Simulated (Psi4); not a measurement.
# MP2/def2-SVP run of CH8Si2 (SMILES [SiH3]C[SiH3])

What is the vertical singlet–triplet gap of CH8Si2 at MP2/def2-SVP? 

Program for the calculation: Psi4 1.11.

5 further runs of the same task are left out: 4 that didn't finish, 1 set aside as unsound or not needed.

### Step 1. The structure to begin with

CH8Si2: 11 atoms, total charge 0, spin state singlet. SMILES: `[SiH3]C[SiH3]`. The coordinates come from a PBE0-D4/def2-TZVP relaxation.

Bond lengths: Si1–C2 1.872 Å, C2–Si3 1.872 Å, Si1–H4 1.488 Å, Si1–H5 1.487 Å, Si1–H6 1.487 Å, C2–H7 1.095 Å, C2–H8 1.095 Å, Si3–H9 1.487 Å, Si3–H10 1.487 Å, Si3–H11 1.488 Å. Some angles: Si1–C2–Si3 114.4°, Si1–C2–H7 108.8°, Si1–C2–H8 108.8°, Si3–C2–H7 108.8°, Si3–C2–H8 108.8°, C2–Si1–H4 111.1°, C2–Si1–H5 110.2°, C2–Si1–H6 110.2°, C2–Si3–H9 110.2°, C2–Si3–H10 110.2°.

### Step 2. A single-point energy at MP2/def2-SVP

Input file job.py:

```python
import psi4

psi4.set_memory('2200 MB')
psi4.set_num_threads(1)
psi4.core.set_output_file('run.log', False)

mol = psi4.geometry("""
Si
C 1 1.872112
Si 2 1.872123 1 114.37751
H 1 1.487955 2 111.08943 3 -179.97081
H 1 1.487478 4 108.44097 2 121.23997
H 1 1.487471 5 108.4099 4 -117.54335
H 2 1.095199 1 108.79898 6 62.10203
H 2 1.095216 7 107.01206 1 -117.39945
H 3 1.487479 2 110.19264 7 -62.10858
H 3 1.487482 9 108.40993 2 120.66819
H 3 1.487949 9 108.44093 10 117.54403
symmetry c1
no_reorient
no_com
""")

options = {'basis': 'def2-SVP', 'puream': True, 'e_convergence': 1e-09, 'd_convergence': 1e-08, 'scf_type': 'pk', 'num_frozen_docc': 11, 'mp2_type': 'conv'}
psi4.set_options(options)

energy_value, wavefunction = psi4.energy("mp2", molecule=mol, return_wfn=True)
print(f'total energy {energy_value:.8f} hartree = {energy_value * 27.211386:.5f} eV')
```

The run is started by

```console
$ python job.py
```

run.log:

```text
[...]
  Running in c1 symmetry.
[...]
  Nuclear repulsion =  151.529953680492270
[...]
  Multiplicity = 1
[...]
  Nalpha       = 21
  Nbeta        = 21
[...]
    Number of basis functions: 90
[...]
   @RHF iter   1:  -620.09687806634133   -5.85615e-01   3.52584e-03 ADIIS/DIIS
[...]
   @RHF iter  10:  -620.17915456175149   -1.02318e-12   1.80424e-09 DIIS
[...]
    Orbital Energies [Eh]
    ---------------------
    Doubly Occupied:
       1A    -68.754740     2A    -68.754711     3A    -11.217287
       4A     -6.126112     5A     -6.126102     6A     -4.236355
       7A     -4.236347     8A     -4.236285     9A     -4.236279
      10A     -4.236206    11A     -4.236160    12A     -0.950785
      13A     -0.714700    14A     -0.692079    15A     -0.587515
      16A     -0.523806    17A     -0.484694    18A     -0.473912
      19A     -0.472629    20A     -0.456535    21A     -0.437074
[...]
  @RHF Final Energy:  -620.17915456175149
   => Energetics <=
    Nuclear Repulsion Energy =            151.5299536804922695
    One-Electron Energy =               -1159.0375867976572408
    Two-Electron Energy =                 387.3284785554134260
    Total Energy =                       -620.1791545617514885
[...]
 Multipole Moments:
 ------------------------------------------------------------------------------------
     Multipole            Electronic (a.u.)      Nuclear  (a.u.)        Total (a.u.)
 ------------------------------------------------------------------------------------
 L = 1.  Multiply by 2.5417464519 to convert [e a0] to [Debye]
 Dipole X            :         -0.0000627            0.0000841            0.0000214
 Dipole Y            :          0.1618507            0.1185909            0.2804416
 Dipole Z            :          0.1043935            0.0764423            0.1808358
 Magnitude           :                                                    0.3336901
[...]
	SCS-MP2 Total Energy (a.u.)        :  -620.55240982959549
	SOS-MP2 Total Energy (a.u.)        :  -620.53178525437215
	SCSN-MP2 Total Energy (a.u.)       :  -620.28805231893045
[...]
	SOS-PI-MP2 Total Energy (a.u.)     :  -620.59055703647562
[...]
	MP2 Total Energy (a.u.)            :  -620.53488719793859
[...]
```

On the terminal:

```text
total energy -620.53488720 hartree = -16885.61434 eV
```

Run time: 3.9 s. Hardware: 1 thread of Intel Xeon 6975P-C (Granite Rapids), shared host; peak memory 0.45 GiB.

### Step 3. The triplet at the same level

Input file ch8si2_ase.py:

```python
import numpy as np
from ase.calculators.psi4 import Psi4
from ase import Atoms

mol = Atoms(['Si', 'C', 'Si', 'H', 'H', 'H', 'H', 'H', 'H', 'H', 'H'], positions=[
    [-1.158980, 1.034720, -0.344660],
    [-0.286340, -0.621440, -0.365590],
    [1.335180, -0.652340, 0.569590],
    [-2.435800, 0.976800, -1.106490],
    [-0.293510, 2.078920, -0.955560],
    [-1.463790, 1.436810, 1.054620],
    [-0.954100, -1.377620, 0.060730],
    [-0.099440, -0.908830, -1.405770],
    [1.110650, -0.304370, 1.998260],
    [2.282060, 0.336720, -0.011600],
    [1.964060, -1.999380, 0.506460],
])
calc = Psi4(atoms=mol, method='mp2', basis='def2-SVP', memory='2200MB', num_threads=1, charge=0, multiplicity=3, label='ch8si2', reference='uhf')
calc.psi4.set_options({'puream': True, 'e_convergence': 1e-09, 'd_convergence': 1e-08, 'scf_type': 'pk', 'num_frozen_docc': 11, 'mp2_type': 'conv', 'maxiter': 100})
mol.calc = calc

print(f'energy: {mol.get_potential_energy():.6f} eV')
```

The run is started by

```console
$ python ch8si2_ase.py
```

ch8si2.dat:

```text
[...]
  Running in c1 symmetry.
[...]
  Nuclear repulsion =  151.529950661497395
[...]
  Multiplicity = 3
[...]
  Nalpha       = 22
  Nbeta        = 20
[...]
    Number of basis functions: 90
[...]
   @UHF iter   1:  -619.70888265800909   -1.97619e-01   3.92904e-03 DIIS/ADIIS
[...]
   @UHF iter  26:  -619.86435037626575    4.64070e-10   8.30553e-09 DIIS
[...]
   @S^2 Observed:                2.018720718E+00
[...]
    Orbital Energies [Eh]
    ---------------------
    Alpha Occupied:
       1A    -68.798106     2A    -68.798077     3A    -11.304923
       4A     -6.167344     5A     -6.167328     6A     -4.282438
       7A     -4.282390     8A     -4.276050     9A     -4.276036
      10A     -4.275770    11A     -4.275756    12A     -1.067159
      13A     -0.770227    14A     -0.732468    15A     -0.655314
      16A     -0.589500    17A     -0.563474    18A     -0.495574
      19A     -0.495518    20A     -0.486193    21A     -0.481886
      22A     -0.077003
    Alpha Virtual:
      23A      0.135311    24A      0.145737    25A      0.164744
[...]
  @UHF Final Energy:  -619.86435037626575
   => Energetics <=
    Nuclear Repulsion Energy =            151.5299506614973950
    One-Electron Energy =               -1157.1495237137201002
    Two-Electron Energy =                 385.7552226759569294
    Total Energy =                       -619.8643503762657474
  UHF NO Occupations:
  HONO-2 :   20  A 1.9955665
  HONO-1 :   21  A 1.0000000
[...]
 Multipole Moments:
 ------------------------------------------------------------------------------------
     Multipole            Electronic (a.u.)      Nuclear  (a.u.)        Total (a.u.)
 ------------------------------------------------------------------------------------
 L = 1.  Multiply by 2.5417464519 to convert [e a0] to [Debye]
 Dipole X            :         -0.1152758           -0.0521295           -0.1674053
 Dipole Y            :         -0.2517776           -0.1130379           -0.3648154
 Dipole Z            :         -0.1477434           -0.0664233           -0.2141667
 Magnitude           :                                                    0.4549529
[...]
	SCS-MP2 Total Energy (a.u.)        :  -620.23249627691018
	SOS-MP2 Total Energy (a.u.)        :  -620.23897509229448
	SCSN-MP2 Total Energy (a.u.)       :  -619.98229750031635
[...]
	SOS-PI-MP2 Total Energy (a.u.)     :  -620.26779237814287
[...]
	MP2 Total Energy (a.u.)            :  -620.21953864614181
[...]
```

Standard output:

```text
energy: -16877.033286 eV
```

Run time: 5.4 s. Hardware: 1 thread of Intel Xeon 6975P-C (Granite Rapids), shared host; peak memory 0.46 GiB.

### Step 4. What came out

Level: MP2/def2-SVP, 11 core orbitals frozen.

| quantity | value |
| --- | --- |
| singlet: total energy | -620.53489 Eh |
| singlet: HOMO energy (Hartree–Fock orbitals) | -11.89 eV |
| singlet: LUMO energy (Hartree–Fock orbitals) | 3.84 eV |
| singlet: HOMO–LUMO gap (Hartree–Fock orbitals) | 15.73 eV |
| singlet: correlation energy (11 core orbitals frozen) | -355.7 mEh |
| triplet: total energy | -620.21954 Eh |
| triplet: HOMO energy (Hartree–Fock orbitals) (highest over α and β) | -2.10 eV |
| triplet: correlation energy (11 core orbitals frozen) | -355.2 mEh |
| triplet: ⟨S²⟩ of the reference determinant | 2.019 |
| vertical energy of the triplet above the singlet | 8.581 eV |

What this shows: At this shape the triplet lies 8.58 eV (198 kcal/mol) above the singlet.
